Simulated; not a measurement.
We consider diamond-structure Ge, described by r²SCAN (plane waves, PAW).

The (111) slab here is cut through the bilayers, so each outermost atom keeps one bond and has three broken ones. This is not the usual, more stable cut between bilayers, which breaks one bond per surface atom. The relaxed, unreconstructed slab has 12 atoms, two equal faces of 13.947 Å² each and an energy of -51631.0321 eV. A bulk cell of 6 atoms with the same orientation and in-plane k mesh has -25817.4430 eV. Energies are extrapolated to zero smearing.

Numerical settings: plane-wave cutoff 500 eV, 18×18×1 k mesh (along the axes of the cell as run), Fermi–Dirac smearing 0.05 eV, scalar-relativistic PAW data made under PBE.

Worked out: γ = (E_slab − N E_bulk per atom)/2A = [-51631.0321 − 12 × (-25817.4430/6)]/(2 × 13.947) = 0.1382 eV/Å². With 16.022 J/m² per eV/Å² this is 2.21 J/m², or 1.93 eV per surface cell and face.

The program is an electronic-structure code.
